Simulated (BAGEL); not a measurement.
# UHF/cc-pVDZ (density fitting with qzvpp-jkfit) run of C3H4F (SMILES C=[C]CF)

Aim: the vertical doublet–quartet gap of C3H4F at UHF/cc-pVDZ (density fitting with qzvpp-jkfit), from 2 runs. 

Program for the calculation: BAGEL 1.2.2.

16 further runs of the same task are left out: 16 set aside as unsound or not needed.

**1. The system as given**

C3H4F: 8 atoms, total charge 0, spin state doublet. SMILES: `C=[C]CF`. The coordinates come from a GFN2-xTB relaxation.

Bond lengths: C1–C2 1.290 Å, C2–C3 1.449 Å, C3–F4 1.402 Å, C1–H5 1.080 Å, C1–H6 1.092 Å, C3–H7 1.096 Å, C3–H8 1.097 Å. Angles: C1–C2–C3 144.1°, C2–C3–F4 112.5°, C2–C1–H5 122.3°, C2–C1–H6 123.5°, C2–C3–H7 111.3°, C2–C3–H8 111.3°, F4–C3–H7 105.8°, F4–C3–H8 105.8°, H5–C1–H6 114.2°, H7–C3–H8 109.9°.

**2. A single-point energy at UHF/cc-pVDZ (density fitting with qzvpp-jkfit)**

The input, job.json:

```json
{ "bagel" : [

{
  "title" : "molecule",
  "basis" : "cc-pvdz.json",
  "df_basis" : "qzvpp-jkfit",
  "angstrom" : true,
  "geometry" : [
    { "atom" : "C", "xyz" : [      -0.866440,       1.161390,       0.224150 ] },
    { "atom" : "C", "xyz" : [      -0.027620,       0.398090,      -0.390100 ] },
    { "atom" : "C", "xyz" : [       0.709960,      -0.845950,      -0.302770 ] },
    { "atom" : "F", "xyz" : [       0.461970,      -1.535070,       0.892340 ] },
    { "atom" : "H", "xyz" : [      -1.212620,       2.094330,      -0.195830 ] },
    { "atom" : "H", "xyz" : [      -1.283190,       0.930600,       1.206420 ] },
    { "atom" : "H", "xyz" : [       1.791830,      -0.669550,      -0.325990 ] },
    { "atom" : "H", "xyz" : [       0.426100,      -1.533830,      -1.108210 ] }
  ]
},

{
  "title" : "uhf",
  "nopen" : 1
},

{
  "title" : "print",
  "file" : "orbitals.molden",
  "orbitals" : true
}

]}
```

The basis set cc-pVDZ is read from a file made from the Basis Set Exchange's data (not shown).

Started as:

```
$ BAGEL_NUM_THREADS=1 BAGEL job.json > job.out
```

The program printed:

```text
* using 1 threads per process

  ===============================================================
  ===============================================================

  *** Geometry ***

  { "atom" : "C", "xyz" : [     -1.637334,      2.194709,      0.423582 ] },
  { "atom" : "C", "xyz" : [     -0.052194,      0.752281,     -0.737182 ] },
  { "atom" : "C", "xyz" : [      1.341630,     -1.598614,     -0.572152 ] },
  { "atom" : "F", "xyz" : [      0.872997,     -2.900862,      1.686278 ] },
  { "atom" : "H", "xyz" : [     -2.291520,      3.957710,     -0.370065 ] },
  { "atom" : "H", "xyz" : [     -2.424878,      1.758579,      2.279803 ] },
  { "atom" : "H", "xyz" : [      3.386068,     -1.265266,     -0.616032 ] },
  { "atom" : "H", "xyz" : [      0.805212,     -2.898519,     -2.094213 ] },

  Number of auxiliary basis functions:      374

  Since a DF basis is specified, we compute 2- and 3-index integrals:
    o Being stored without compression. Storage requirement is 0.017 GB

  Number of basis functions:       76
  Number of electrons      :       31

    * METHOD: MOLECULE                             0.17

  *** Open-shell HF ***

  === Nuclear Repulsion ===
   107.1158496830

      * DIIS with orbital gradients will be used.

  === UHF iteration (cc-pvdz.json) ===
      0       -215.11100336          0.02874143           0.07
      1       -215.24046685          0.01715054           0.08
      2       -215.27025600          0.00971657           0.07
      3       -215.28553719          0.00209211           0.08
      4       -215.28734935          0.00068240           0.08
      5       -215.28793844          0.00029465           0.08
      6       -215.28852119          0.00009763           0.07
      7       -215.28881456          0.00007266           0.07
      8       -215.28909557          0.00005715           0.07
      9       -215.28964330          0.00005293           0.07
     10       -215.28968609          0.00004866           0.07
     11       -215.29011212          0.00004773           0.07
     12       -215.29019453          0.00003430           0.07
     13       -215.29022799          0.00000543           0.06
     14       -215.29022842          0.00000433           0.07
     15       -215.29022839          0.00000158           0.07
     16       -215.29022842          0.00000059           0.07
     17       -215.29022842          0.00000023           0.07
     18       -215.29022843          0.00000016           0.06
     19       -215.29022843          0.00000013           0.07
     20       -215.29022843          0.00000010           0.07
     21       -215.29022843          0.00000007           0.07
     22       -215.29022843          0.00000006           0.08
     23       -215.29022843          0.00000003           0.07
     24       -215.29022843          0.00000001           0.07
     25       -215.29022843          0.00000001           0.07
    * SCF iteration converged.

    * S^2 (UHF) is 0.9010

    * Permanent dipole moment:
           (   -0.104625,    -0.306833,     0.520471) a.u.

    * METHOD: UHF                                  1.92

    * METHOD: PRINT                                0.01

  ===============================================================
```

It took 2.6 s on 1 thread of Intel Xeon Platinum 8488C (Sapphire Rapids), shared host; peak memory 0.08 GiB.

**3. The quartet**

The input, input.json:

```json
{ "bagel": [

{
  "title": "molecule",
  "basis": "cc-pvdz.json",
  "df_basis": "qzvpp-jkfit",
  "angstrom": "true",
  "geometry": [
    { "atom": "C", "xyz": [   -0.866440,    1.161390,    0.224150 ] },
    { "atom": "C", "xyz": [   -0.027620,    0.398090,   -0.390100 ] },
    { "atom": "C", "xyz": [    0.709960,   -0.845950,   -0.302770 ] },
    { "atom": "F", "xyz": [    0.461970,   -1.535070,    0.892340 ] },
    { "atom": "H", "xyz": [   -1.212620,    2.094330,   -0.195830 ] },
    { "atom": "H", "xyz": [   -1.283190,    0.930600,    1.206420 ] },
    { "atom": "H", "xyz": [    1.791830,   -0.669550,   -0.325990 ] },
    { "atom": "H", "xyz": [    0.426100,   -1.533830,   -1.108210 ] }
  ]
},
{
  "title": "uhf",
  "nopen": 3
},
{
  "title": "print",
  "file": "orbitals.molden",
  "orbitals": "true"
}

]}
```

The basis set cc-pVDZ is read from a file made from the Basis Set Exchange's data (not shown).

Started as:

```
$ BAGEL_NUM_THREADS=1 BAGEL input.json > input.out
```

The program printed:

```text
* using 1 threads per process

  ===============================================================
  ===============================================================

  *** Geometry ***

  { "atom" : "C", "xyz" : [     -1.637334,      2.194709,      0.423582 ] },
  { "atom" : "C", "xyz" : [     -0.052194,      0.752281,     -0.737182 ] },
  { "atom" : "C", "xyz" : [      1.341630,     -1.598614,     -0.572152 ] },
  { "atom" : "F", "xyz" : [      0.872997,     -2.900862,      1.686278 ] },
  { "atom" : "H", "xyz" : [     -2.291520,      3.957710,     -0.370065 ] },
  { "atom" : "H", "xyz" : [     -2.424878,      1.758579,      2.279803 ] },
  { "atom" : "H", "xyz" : [      3.386068,     -1.265266,     -0.616032 ] },
  { "atom" : "H", "xyz" : [      0.805212,     -2.898519,     -2.094213 ] },

  Number of auxiliary basis functions:      374

  Since a DF basis is specified, we compute 2- and 3-index integrals:
    o Being stored without compression. Storage requirement is 0.017 GB

  Number of basis functions:       76
  Number of electrons      :       31

    * METHOD: MOLECULE                             0.13

  *** Open-shell HF ***

  === Nuclear Repulsion ===
   107.1158496830

      * DIIS with orbital gradients will be used.

  === UHF iteration (cc-pvdz.json) ===
      0       -214.95113808          0.02767625           0.07
      1       -215.10155417          0.01553718           0.07
      2       -215.13744271          0.00830405           0.08
      3       -215.15046782          0.00249075           0.06
      4       -215.15308200          0.00060923           0.06
      5       -215.15328579          0.00022234           0.07
      6       -215.15332948          0.00005500           0.06
      7       -215.15333506          0.00002503           0.06
      8       -215.15333672          0.00000885           0.07
      9       -215.15333691          0.00000347           0.07
     10       -215.15333695          0.00000155           0.07
     11       -215.15333695          0.00000077           0.07
     12       -215.15333695          0.00000031           0.07
     13       -215.15333695          0.00000013           0.06
     14       -215.15333695          0.00000007           0.07
     15       -215.15333695          0.00000003           0.06
     16       -215.15333695          0.00000001           0.06
     17       -215.15333695          0.00000001           0.06
    * SCF iteration converged.

    * S^2 (UHF) is 3.7741

    * Permanent dipole moment:
           (   -0.040105,    -0.400821,     0.511360) a.u.

    * METHOD: UHF                                  1.31

    * METHOD: PRINT                                0.01

  ===============================================================
```

Run time: 1.8 s. Hardware: 1 thread of Intel Xeon Platinum 8488C (Sapphire Rapids), shared host; peak memory 0.082 GiB.

**4. Results**

Level: UHF/cc-pVDZ (density fitting with qzvpp-jkfit).

| quantity | value |
| --- | --- |
| doublet: total energy | -215.29023 Eh |
| doublet: dipole moment | 1.56 D |
| doublet: ⟨S²⟩ | 0.901 |
| quartet: total energy | -215.15334 Eh |
| quartet: dipole moment | 1.65 D |
| quartet: ⟨S²⟩ | 3.774 |
| vertical energy of the quartet above the doublet | 3.725 eV |

What this shows: At this shape the quartet lies 3.73 eV (359 kJ/mol) above the doublet. ⟨S²⟩ (doublet) is 0.90 where a pure doublet has 0.75: the reference is spin-contaminated.
